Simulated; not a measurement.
I need vertical energies of changing the electron count of C2H8N2, SMILES NCCN. Use the program's Python interface. Use (for the species named): MP2, def2-TZVPP basis, multiplicity 1.

```xyz
12

N    -0.7607    0.9757   -0.7320
C    -0.2592    0.6280    0.5558
C     0.8789   -0.3658    0.4136
N     0.7106   -1.4381   -0.5285
H    -1.2545    0.2039   -1.1880
H    -1.5512    1.7202   -0.5983
H     0.1172    1.5264    1.0913
H    -1.0182    0.1984    1.1477
H     1.8147    0.1790    0.1340
H     1.1378   -0.7963    1.4327
H     0.4970   -1.0130   -1.4190
H    -0.2355   -1.8736   -0.2754
```

The script, `ip.py`:
```python
# -*- coding: utf-8 -*-
from dataclasses import dataclass

import dft as az
from ase import Atoms


@dataclass
class RunConfig:
    basis_set: str = "def2-TZVPP"
    method: str = "mp2"


opts = RunConfig()


def total_energy(molecule, charge=0, unpaired=0):
    calc = molecule.calculation().basis(gaussian=opts.basis_set).correlation(opts.method)
    if charge:
        calc = calc.charge(charge)
    if unpaired:
        calc = calc.spin("collinear", total=unpaired)
    return calc.run().report["free_energy_ev"]


def main():
    atoms = Atoms(["N", "C", "C", "N", "H", "H", "H", "H", "H", "H", "H", "H"], positions=[
        [-0.7607, 0.9757, -0.732],
        [-0.2592, 0.628, 0.5558],
        [0.8789, -0.3658, 0.4136],
        [0.7106, -1.4381, -0.5285],
        [-1.2545, 0.2039, -1.188],
        [-1.5512, 1.7202, -0.5983],
        [0.1172, 1.5264, 1.0913],
        [-1.0182, 0.1984, 1.1477],
        [1.8147, 0.179, 0.134],
        [1.1378, -0.7963, 1.4327],
        [0.497, -1.013, -1.419],
        [-0.2355, -1.8736, -0.2754],
    ])
    molecule = az.Crystal.molecule_from_ase(atoms)

    parent = total_energy(molecule, 0, 0)
    cation = total_energy(molecule, 1, 1)
    print(f"E(N)   = {parent:.5f} eV")
    print(f"E(N-1) = {cation:.5f} eV  (1 unpaired)")
    print(f"vertical ionisation energy {cation - parent:.3f} eV")


if __name__ == "__main__":
    main()
```

`python ip.py` gives:
```text
E(N)   = -5173.58503 eV
E(N-1) = -5163.72308 eV  (1 unpaired)
vertical ionisation energy 9.862 eV
```

At this unrelaxed geometry removing an electron costs 9.86 eV.

Caveats:
- Total energies depend on the basis set; only differences at equal settings carry meaning.
- The geometry is a force-field or estimated start, not a minimum of this method, and the basis set is short of its limit. All parts are taken at fixed geometry, without zero-point energy. At an unrelaxed start these energies can be a whole eV from those at the minimum, and a small affinity can change sign.
- Timing: 28 s on 1 thread of Arm Neoverse V1, on a shared host, peak memory 0.65 GiB.

(A comment or docstring line of the script was reworded after the run, the code is as it ran; lines on the test bed's own set-up are left out of the output.)
